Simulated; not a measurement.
**Volume per atom (Å³) in related cells**

A. Zr (hcp, P6₃/mmc)
B. Hf (hcp, P6₃/mmc)

Computed with an electronic-structure code (plane waves, PAW), its PAW set soft_1. Each column's cells are at rest at that level. No structure search was made; lower ones may exist.

| cell | PBE | r2SCAN (own geometry) |
|---|---|---|
| A | 23.41 | 23.51 |
| B | 22.55 | 22.36 |

With PBE the value of A exceeds that of B by 0.86 Å³. With r2SCAN (own geometry) the value of A exceeds that of B by 1.15 Å³.

The program is a first-principles code.
